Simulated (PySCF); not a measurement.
Estimate the missing entries of this data sheet.

Compound: C₅H₈.
InChI=1S/C5H8/c1-3-5-4-2/h3-5H,1H2,2H3/b5-4+

Conformer (atom-mapped SMILES and torsion angles): `[CH2:1]=[CH:2]/[CH:3]=[CH:4]/[CH3:5]`: C1–C2–C3–C4 180°.

```csv
property,level,value
point group,PBE0-D3(BJ)/def2-TZVP,Cs
"rotational constants A, B, C",PBE0-D3(BJ)/def2-TZVP,?
dipole moment,CAM-B3LYP/aug-cc-pVTZ,0.69 D
HOMO energy,CAM-B3LYP/aug-cc-pVTZ,-7.69 eV
LUMO energy,CAM-B3LYP/aug-cc-pVTZ,?
lowest singlet excitation,TDDFT CAM-B3LYP/aug-cc-pVTZ,?
lowest triplet excitation (Tamm–Dancoff),TDA CAM-B3LYP/aug-cc-pVTZ,?
static isotropic polarisability,CAM-B3LYP/aug-cc-pVTZ,?
electronic spatial extent ⟨r²⟩ about the centre of nuclear charge,CAM-B3LYP/aug-cc-pVTZ,614 bohr²
13C chemical shifts (computed TMS as zero) by class,GIAO PBE0/pcSseg-2,?
1H chemical shifts (computed TMS as zero) by class,GIAO PBE0/pcSseg-2,?
```

Gas-phase values; electronic properties from PySCF, density fitting. One conformer (not necessarily the lowest) at the PBE0-D3(BJ)/def2-TZVP geometry, without solvent, vibrations or thermal averaging.

Question: The rotational constants A, B, C?

Answer: 28.901, 2.180, 2.052 GHz.

Question: Give the lowest triplet excitation (Tamm–Dancoff).

Answer: 3.22 eV.

Question: What are the 1H chemical shifts (computed TMS as zero) by class?

Answer: 6.76 (1 H), 6.51 (1 H), 6.10 (1 H), 5.37 (1 H), 5.22 (1 H), 1.89 (3 H) ppm.

Question: The 13C chemical shifts (computed TMS as zero) by class?

Answer: 150.6 (1 C), 144.5 (1 C), 143.6 (1 C), 124.0 (1 C), 22.0 (1 C) ppm.

Question: What is the LUMO energy?

Answer: 0.32 eV.

Question: The static isotropic polarisability?

Answer: 70.8 au.

Question: The lowest singlet excitation?

Answer: 5.72 eV (217 nm, f = 0.786).

In atomic units the dipole is 0.27 e·bohr (1 au = 2.5417 D). A dipole of 0.69 D is allowed in Cs, and pure rotational transitions are dipole-allowed. With B = h/(8π²I), that is 505.379 GHz u Å² over I, the principal moments of inertia are 17.5, 231.9 and 246.3 u Å² (most abundant isotopes); the inertial defect Ic − Ia − Ib is -3.1 u Å² (zero for a rigid planar frame, negative otherwise). The rotational constants make it an asymmetric top with κ = (2B − A − C)/(A − C) = -0.99, nearer the prolate limit (−1). No computed singlet falls in the visible range (750 to 380 nm, 1.65 to 3.26 eV); S1 lies 2.46 eV above its blue end.

Wall times with 13 atoms in the input: PBE0/pcSseg-2 NMR shielding, 95 s; TDDFT CAM-B3LYP/aug-cc-pVTZ, 2.6 min; PBE0-D3(BJ)/def2-TZVP geometry optimisation, 6.6 min. They ran on 2 threads of Intel Xeon at 2.5 GHz. This isn't a like-for-like benchmark. The hosts were shared with other jobs, which can slow a run.
